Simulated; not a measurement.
bcc Li was calculated with PBE (plane waves, PAW).

Run with plane-wave cutoff 500 eV, 12×12×1 k mesh (along the axes of the cell as run), Fermi–Dirac smearing 0.1 eV, scalar-relativistic PAW data made under PBE.

### Question
Give the computed surface energy of the (221) face and work function of the (221) face.

### Answer

surface energy of the (221) face: 0.52 J/m²
work function of the (221) face: 2.88 eV

The slab of 18 atoms is relaxed and unreconstructed.

Static lattice: no zero-point or thermal effects.

It cost around 50 core-minutes (rough) of CPU time.

The program is a first-principles code.
